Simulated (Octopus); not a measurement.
# CH2NSi (SMILES N#C[SiH2]), step by step, part 4 of 4

Octopus 16.4. The steps go on from the part before.

### Step 5. Energy and forces at UPBEsol (scalar, in the pseudopotentials, pseudodojo_pbesol potentials, box margin 6 angstrom, extra states 0, grid spacing 0.17 angstrom, mix field default) (run 7)

Input file geometry.xyz:

```xyz
5

N      1.031820    -1.204480     1.580540
C      0.555920    -0.610480     0.712140
Si    -0.101980     0.282520    -0.743660
H     -1.465380    -0.208280    -1.045460
H     -0.020380     1.740720    -0.503560
```

Launch:

```bash
$ OMP_NUM_THREADS=1 octopus > gs.log
```

What it wrote:

```text
Version                : 16.4
************************** Calculation Mode **************************
Input: [CalculationMode = gs]
Input: [SpinComponents = polarized]
******************************* Space ********************************
Octopus will run in 3 dimension(s).
Octopus will treat the system as periodic in 0 dimension(s).
Input: [AllElectronType = no]
Input: [PseudopotentialSet = pseudodojo_pbesol]
Reading Coordinates from geometry.xyz
****************************** Species *******************************
  Species 'N'
    type             : pseudopotential
    file format      : UPF2
    valence charge   : 5.0
    atomic number    :   7
    form on file     : kleinman-bylander
    lmax             : 1
    llocal           : -1
    projectors per l : 2
    total projectors : 4
    application form : kleinman-bylander
    orbitals         :  4
    bound orbitals   :  4
  Species 'C'
    type             : pseudopotential
    file format      : UPF2
    valence charge   : 4.0
    atomic number    :   6
    form on file     : kleinman-bylander
    lmax             : 1
    llocal           : -1
    projectors per l : 2
    total projectors : 4
    application form : kleinman-bylander
    orbitals         :  4
    bound orbitals   :  4
  Species 'Si'
    type             : pseudopotential
    file format      : UPF2
    valence charge   : 4.0
    atomic number    :  14
    form on file     : kleinman-bylander
    lmax             : 2
    llocal           : -1
    projectors per l : 2
    total projectors : 6
    application form : kleinman-bylander
    orbitals         :  4
    bound orbitals   :  4
  Species 'H'
    type             : pseudopotential
    file format      : UPF2
    valence charge   : 1.0
    atomic number    :   1
    form on file     : kleinman-bylander
    lmax             : 1
    llocal           : -1
    projectors per l : 2
    total projectors : 4
    application form : kleinman-bylander
    orbitals         :  1
    bound orbitals   :  1
***************************** Symmetries *****************************
Symmetry elements :
Symmetry group    : C1
Input: [CurvMethod = curv_affine]
Input: [DerivativesStencil = stencil_star]
Input: [SmearingFunction = semiconducting]
Input: [SymmetrizeDensity = no]
******************************* States *******************************
Total electronic charge  =       15.000
Number of states         =        8
States block-size        =        4
************************** Parallelization ***************************
Info: Octopus will run in *serial*
******************************** Grid ********************************
Simulation Box:
  Type = minimum
  Radius  [A] =   6.000
Main mesh:
  Spacing [A] = ( 0.170, 0.170, 0.170)    volume/point [A^3] =      0.00491
  # inner mesh =     308782
  # total mesh =     392495
  Grid Cutoff [eV] =  1301.142306    Grid Cutoff [Ry] =    95.632204
Input: [StatesPack = yes]
Input: [StatesOrthogonalization = cholesky_serial]
Info: the XCFunctional has been selected to match the pseudopotentials
      used in the calculation.
**************************** Theory Level ****************************
Input: [TheoryLevel = kohn_sham]
Exchange-correlation:
  Exchange
    Perdew, Burke & Ernzerhof SOL (GGA)
  Correlation
    Perdew, Burke & Ernzerhof SOL (GGA)
****************************** Hartree *******************************
Input: [DressedOrbitals = no]
The chosen Poisson solver is 'interpolating scaling functions'
Input: [FilterPotentials = filter_TS]
Info: Pseudopotential for N
  Radii for localized parts:
    local part     =  1.2 A
    non-local part =  1.1 A
    orbitals       =  4.2 A
Info: Pseudopotential for C
  Radii for localized parts:
    local part     =  1.1 A
    non-local part =  1.0 A
    orbitals       =  4.8 A
Info: Pseudopotential for Si
  Radii for localized parts:
    local part     =  1.2 A
    non-local part =  1.4 A
    orbitals       =  5.8 A
Info: Pseudopotential for H
  Radii for localized parts:
    local part     =  1.0 A
    non-local part =  0.8 A
    orbitals       =  4.6 A
Input: [RelativisticCorrection = non_relativistic]
Input: [DFTULevel = dft_u_none]
Input: [MagneticConstrain = 0]
****************** Approximate memory requirements *******************
Mesh
  global  :       3.0 MiB
  local   :      12.0 MiB
  total   :      15.0 MiB
States
  real    :      47.9 MiB (par_kpoints + par_states + par_domains)
  complex :      95.8 MiB (par_kpoints + par_states + par_domains)
Info: Generating external potential
      done.
Input: [InteractionTiming = timing_exact]
Info: Octopus initialization completed.
Info: Starting calculation mode.
Info: Allocating ground state wave-functions
      Block       1 contains       4 states:       1 -       4
      Block       2 contains       4 states:       5 -       8
Info: Ground-state allocation done.
**************************** Eigensolver *****************************
Input: [Eigensolver = cg]
Input: [Preconditioner = pre_filter]
Input: [PreconditionerFilterFactor = 0.5000]
Input: [SubspaceDiagonalization = standard]
Input: [MixField = potential] (what to mix during SCF cycles)
Input: [MixingScheme = broyden]
Info: Mixing uses    4 steps and restarts after   20 steps.
Input: [LCAOStart = lcao_states]
Input: [LCAOScaleFactor = 1.000]
Input: [LCAOMaximumOrbitalRadius = 10.58 A]
Info: Double-precision storage for    14 extra orbitals will be allocated.
Input: [GuessMagnetDensity = ferromagnetic]
Info: Unnormalized total charge =     15.041410
Info: Renormalized total charge =     15.000000
Total Magnetic Moment:
 mz =   9.012961
Local Magnetic Moments (sphere radius [A] =   0.577):
 Ion                    mz
   1         N       1.207893
   2         C       0.615592
   3        Si       0.088793
   4         H       0.392418
   5         H       0.393096
Info: Setting up Hamiltonian.
Info: Performing initial LCAO calculation with     14 orbitals.
Info: Getting Hamiltonian matrix elements.
Eigenvalues [eV]
 #st  Spin   Eigenvalue      Occupation
   1   up   -29.167886       1.000000
   1   dn   -24.631450       1.000000
   2   up   -18.009900       1.000000
   2   dn   -15.108901       1.000000
   3   up   -14.971411       1.000000
   3   dn   -10.800239       1.000000
   4   up   -13.890430       1.000000
   4   dn   -10.145507       1.000000
   5   up   -13.884277       1.000000
   5   dn   -10.128931       1.000000
   6   up   -13.277077       1.000000
   6   dn    -9.468584       1.000000
   7   up   -11.577574       1.000000
   7   dn    -7.368418       1.000000
   8   up    -7.221075       1.000000
   8   dn    -4.644351       0.000000
Info: Ground-state restart information will be written to 'restart/gs'.
Info: SCF using real wavefunctions.
Info: Starting SCF iteration.
*********************** SCF CYCLE ITER #    1 ************************
 etot  = -6.77118047E+02 abs_ev   =  1.04E+01 rel_ev   =  4.72E-02
 ediff =        2.49E+01 abs_dens =  8.26E+00 rel_dens =  5.50E-01
Converged eigenvectors: 0
#  State  Spin  Eigenvalue [eV]  Occupation    Error
      1    up      -30.583488    1.000000   ( 9.0E-02)
      1    dn      -25.763023    1.000000   ( 8.9E-02)
      2    up      -18.515769    1.000000   ( 7.2E-02)
      3    up      -15.547613    1.000000   ( 7.9E-02)
      2    dn      -15.513442    1.000000   ( 6.4E-02)
      4    up      -14.745606    1.000000   ( 9.1E-02)
      5    up      -14.733706    1.000000   ( 1.1E-01)
      6    up      -14.083874    1.000000   ( 7.1E-02)
      7    up      -12.461727    1.000000   ( 7.1E-02)
      3    dn      -11.210229    1.000000   ( 5.1E-02)
      4    dn      -10.688819    1.000000   ( 7.1E-02)
      5    dn      -10.656311    1.000000   ( 7.0E-02)
      6    dn      -10.106269    1.000000   ( 7.8E-02)
      7    dn       -7.978980    1.000000   ( 6.5E-02)
      8    up       -7.443372    1.000000   ( 3.9E-02)
      8    dn       -4.811534    0.000000   ( 3.4E-02)
                                                              ^
Total Magnetic Moment:
 mz =   1.000000
Local Magnetic Moments (sphere radius [A] =   0.577):
 Ion                    mz
   1         N       0.242797
   2         C       0.013424
   3        Si       0.005528
   4         H       0.088612
   5         H       0.089486
*********************** SCF CYCLE ITER #    2 ************************
 etot  = -6.21421981E+02 abs_ev   =  2.77E+01 rel_ev   =  1.44E-01
 ediff =        2.05E+00 abs_dens =  1.53E+00 rel_dens =  1.02E-01
Converged eigenvectors: 0
#  State  Spin  Eigenvalue [eV]  Occupation    Error
      1    dn      -25.247047    1.000000   ( 1.5E-02)
      1    up      -23.421374    1.000000   ( 2.4E-02)
      2    dn      -16.826713    1.000000   ( 2.5E-02)
      2    up      -15.807159    1.000000   ( 2.8E-02)
      3    dn      -13.067170    1.000000   ( 4.6E-02)
      3    up      -11.706687    1.000000   ( 1.2E-01)
      4    dn      -11.682555    1.000000   ( 7.7E-02)
      5    dn      -10.519968    1.000000   ( 1.4E-02)
      6    dn      -10.437548    1.000000   ( 7.8E-02)
      7    dn      -10.336799    1.000000   ( 2.9E-02)
      4    up      -10.134415    1.000000   ( 8.3E-02)
      5    up       -9.424480    1.000000   ( 3.1E-02)
      6    up       -8.739615    1.000000   ( 4.0E-02)
      7    up       -8.735465    1.000000   ( 5.6E-02)
      8    up       -6.261805    1.000000   ( 5.1E-02)
      8    dn       -5.863744    0.000000   ( 1.7E-02)
                                                                    ^
Total Magnetic Moment:
 mz =   1.000000
Local Magnetic Moments (sphere radius [A] =   0.577):
 Ion                    mz
   1         N       0.055070
   2         C      -0.019951
   3        Si       0.034115
   4         H       0.003754
   5         H       0.004415
[eigenvalue tables of the cycles between left out]
*********************** SCF CYCLE ITER #    3 ************************
 etot  = -6.03529098E+02 abs_ev   =  7.80E+00 rel_ev   =  4.23E-02
 ediff =        6.58E-01 abs_dens =  4.03E-01 rel_dens =  2.68E-02
*********************** SCF CYCLE ITER #    4 ************************
 etot  = -5.91151962E+02 abs_ev   =  6.31E+00 rel_ev   =  3.54E-02
 ediff =        4.55E-01 abs_dens =  3.12E-01 rel_dens =  2.08E-02
*********************** SCF CYCLE ITER #    5 ************************
 etot  = -5.86048984E+02 abs_ev   =  2.82E+00 rel_ev   =  1.61E-02
 ediff =        1.88E-01 abs_dens =  1.80E-01 rel_dens =  1.20E-02
*********************** SCF CYCLE ITER #    6 ************************
 etot  = -5.86238533E+02 abs_ev   =  7.43E-02 rel_ev   =  4.24E-04
 ediff =        6.97E-03 abs_dens =  5.12E-02 rel_dens =  3.41E-03
*********************** SCF CYCLE ITER #    7 ************************
 etot  = -5.87456908E+02 abs_ev   =  6.91E-01 rel_ev   =  3.92E-03
 ediff =        4.48E-02 abs_dens =  2.87E-02 rel_dens =  1.92E-03
*********************** SCF CYCLE ITER #    8 ************************
 etot  = -5.88112530E+02 abs_ev   =  4.38E-01 rel_ev   =  2.48E-03
 ediff =        2.41E-02 abs_dens =  1.85E-02 rel_dens =  1.23E-03
*********************** SCF CYCLE ITER #    9 ************************
 etot  = -5.88090681E+02 abs_ev   =  4.21E-02 rel_ev   =  2.38E-04
 ediff =        8.03E-04 abs_dens =  9.51E-03 rel_dens =  6.34E-04
*********************** SCF CYCLE ITER #   10 ************************
 etot  = -5.88098481E+02 abs_ev   =  1.95E-03 rel_ev   =  1.11E-05
 ediff =        2.87E-04 abs_dens =  2.38E-03 rel_dens =  1.59E-04
*********************** SCF CYCLE ITER #   11 ************************
 etot  = -5.88125106E+02 abs_ev   =  7.83E-03 rel_ev   =  4.43E-05
 ediff =        9.78E-04 abs_dens =  1.80E-03 rel_dens =  1.20E-04
*********************** SCF CYCLE ITER #   12 ************************
 etot  = -5.88152280E+02 abs_ev   =  1.55E-02 rel_ev   =  8.78E-05
 ediff =        9.99E-04 abs_dens =  9.43E-04 rel_dens =  6.29E-05
*********************** SCF CYCLE ITER #   13 ************************
 etot  = -5.88150828E+02 abs_ev   =  2.31E-04 rel_ev   =  1.31E-06
 ediff =        5.33E-05 abs_dens =  3.05E-04 rel_dens =  2.03E-05
*********************** SCF CYCLE ITER #   14 ************************
 etot  = -5.88148914E+02 abs_ev   =  9.76E-05 rel_ev   =  5.53E-07
 ediff =        7.03E-05 abs_dens =  1.94E-04 rel_dens =  1.30E-05
*********************** SCF CYCLE ITER #   15 ************************
 etot  = -5.88147257E+02 abs_ev   =  5.18E-04 rel_ev   =  2.93E-06
 ediff =        6.09E-05 abs_dens =  7.58E-05 rel_dens =  5.06E-06
*********************** SCF CYCLE ITER #   16 ************************
 etot  = -5.88147625E+02 abs_ev   =  5.82E-05 rel_ev   =  3.29E-07
 ediff =        1.35E-05 abs_dens =  3.57E-05 rel_dens =  2.38E-06
*********************** SCF CYCLE ITER #   17 ************************
 etot  = -5.88147842E+02 abs_ev   =  1.86E-04 rel_ev   =  1.06E-06
 ediff =        7.98E-06 abs_dens =  3.07E-05 rel_dens =  2.05E-06
*********************** SCF CYCLE ITER #   18 ************************
 etot  = -5.88147627E+02 abs_ev   =  1.14E-04 rel_ev   =  6.45E-07
 ediff =        7.91E-06 abs_dens =  6.66E-06 rel_dens =  4.44E-07
Converged eigenvectors: 0
#  State  Spin  Eigenvalue [eV]  Occupation    Error
      1    up      -22.822981    1.000000   ( 4.0E-07)
      1    dn      -22.721307    1.000000   ( 8.3E-07)
      2    up      -15.270197    1.000000   ( 3.2E-07)
      2    dn      -14.902268    1.000000   ( 2.0E-07)
      3    up      -11.292004    1.000000   ( 1.5E-06)
      3    dn      -11.081178    1.000000   ( 1.4E-06)
      4    up       -9.916502    1.000000   ( 6.2E-07)
      4    dn       -9.762753    1.000000   ( 8.1E-07)
      5    up       -9.193167    1.000000   ( 5.6E-07)
      5    dn       -8.962572    1.000000   ( 7.0E-07)
      6    up       -8.669865    1.000000   ( 6.5E-07)
      7    up       -8.668593    1.000000   ( 1.3E-06)
      6    dn       -8.596914    1.000000   ( 8.9E-07)
      7    dn       -8.568438    1.000000   ( 4.9E-07)
      8    up       -6.102879    1.000000   ( 5.3E-07)
      8    dn       -4.438053    0.000000   ( 1.5E-07)
                                                               ^
Total Magnetic Moment:
 mz =   1.000000
Local Magnetic Moments (sphere radius [A] =   0.577):
 Ion                    mz
   1         N       0.051056
   2         C      -0.008912
   3        Si       0.033228
   4         H       0.007480
   5         H       0.007921
*********************** SCF CYCLE ITER #   19 ************************
 etot  = -5.88147468E+02 abs_ev   =  5.72E-05 rel_ev   =  3.24E-07
 ediff =        5.85E-06 abs_dens =  3.92E-06 rel_dens =  2.61E-07
Converged eigenvectors: 0
#  State  Spin  Eigenvalue [eV]  Occupation    Error
      1    up      -22.822973    1.000000   ( 3.3E-07)
      1    dn      -22.721295    1.000000   ( 7.1E-07)
      2    up      -15.270196    1.000000   ( 1.6E-07)
      2    dn      -14.902265    1.000000   ( 9.5E-08)
      3    up      -11.292004    1.000000   ( 9.3E-07)
      3    dn      -11.081177    1.000000   ( 8.9E-07)
      4    up       -9.916505    1.000000   ( 4.2E-07)
      4    dn       -9.762753    1.000000   ( 5.0E-07)
      5    up       -9.193161    1.000000   ( 3.7E-07)
      5    dn       -8.962563    1.000000   ( 4.6E-07)
      6    up       -8.669862    1.000000   ( 5.2E-07)
      7    up       -8.668588    1.000000   ( 7.9E-07)
      6    dn       -8.596909    1.000000   ( 7.4E-07)
      7    dn       -8.568430    1.000000   ( 4.0E-07)
      8    up       -6.102879    1.000000   ( 3.9E-07)
      8    dn       -4.438051    0.000000   ( 9.6E-08)
                                                               ^
Total Magnetic Moment:
 mz =   1.000000
Local Magnetic Moments (sphere radius [A] =   0.577):
 Ion                    mz
   1         N       0.051056
   2         C      -0.008912
   3        Si       0.033228
   4         H       0.007480
   5         H       0.007921
Info: SCF converged in   19 iterations
** Warning:
**   Some of the states are not fully converged!
Info: Number of matrix-vector products:       5156
Octopus emitted 1 warning.
```

Run time: 86 s. Hardware: 1 thread of Arm Neoverse V1, shared host; peak memory 0.36 GiB.

### Step 6. The series

| run | level | box margin | sweep point | energy (Eh) | dipole moment (D) | HOMO energy (eV) | largest force (eV/Å) | wall time |
| --- | --- | --- | --- | --- | --- | --- | --- | --- |
| 4 | UPBEsol (scalar, in the pseudopotentials, pseudodojo_pbesol potentials, box margin 3.5 angstrom, extra states 0, grid spacing 0.17 angstrom, mix field default) | 3.5 | 4 | -21.611574 | 3.54 | -6.01 | 1.765 | 26 s |
| 5 | UPBEsol (scalar, in the pseudopotentials, pseudodojo_pbesol potentials, box margin 4 angstrom, extra states 0, grid spacing 0.17 angstrom, mix field default) | 4 | 5 | -21.613424 | 3.52 | -6.07 | 1.767 | 34 s |
| 6 | UPBEsol (scalar, in the pseudopotentials, pseudodojo_pbesol potentials, box margin 4.99998 angstrom, extra states 0, grid spacing 0.170025 angstrom, mix field default) | 4.99998 | 6 | -21.614003 | 3.50 | -6.10 | 1.767 | 54 s |
| 7 | UPBEsol (scalar, in the pseudopotentials, pseudodojo_pbesol potentials, box margin 6 angstrom, extra states 0, grid spacing 0.17 angstrom, mix field default) | 6 | 7 | -21.614019 | 3.50 | -6.10 | 1.767 | 86 s |

Convergence of the total energy of doublet CH2NSi with the box margin, against the last point:

| box margin | from the last (mEh) | wall time |
| --- | --- | --- |
| 3.5 Å | +2.445 | 26 s |
| 4 Å | +0.595 | 34 s |
| 4.99998 Å | +0.016 | 54 s |
| 6 Å | +0.000 | 86 s |

Convergence of the dipole moment of doublet CH2NSi with the box margin, against the last point:

| box margin | from the last (D) | wall time |
| --- | --- | --- |
| 3.5 Å | +0.0385 | 26 s |
| 4 Å | +0.0171 | 34 s |
| 4.99998 Å | +0.0024 | 54 s |
| 6 Å | +0.0000 | 86 s |

### Step 7. Summary of results

The summary covers parts 1 to 4.

| quantity | value |
| --- | --- |
| run 7, UPBEsol: total energy | -21.61402 Eh |
| run 7, UPBEsol: dipole moment | 3.50 D |
| run 7, UPBEsol: HOMO energy (highest over α and β) | -6.10 eV |
| run 7, UPBEsol: largest force on an atom | 1.767 eV/Å |

For the total energy of doublet CH2NSi to stay within 2 mEh of the last point, 4 Å is the first point of the series from which all later ones do (34 s against 86 s). For the total energy of doublet CH2NSi to stay within 0.5 mEh of the last point, 4.99998 Å is the first point of the series from which all later ones do (54 s against 86 s). For the dipole moment of doublet CH2NSi to stay within 0.02 D of the last point, 4 Å is the first point of the series from which all later ones do (34 s against 86 s). For the dipole moment of doublet CH2NSi to stay within 0.005 D of the last point, 4.99998 Å is the first point of the series from which all later ones do (54 s against 86 s). Over the runs the total energy spans 0.067 eV. All runs together took 3.3 min, the longest 86 s.
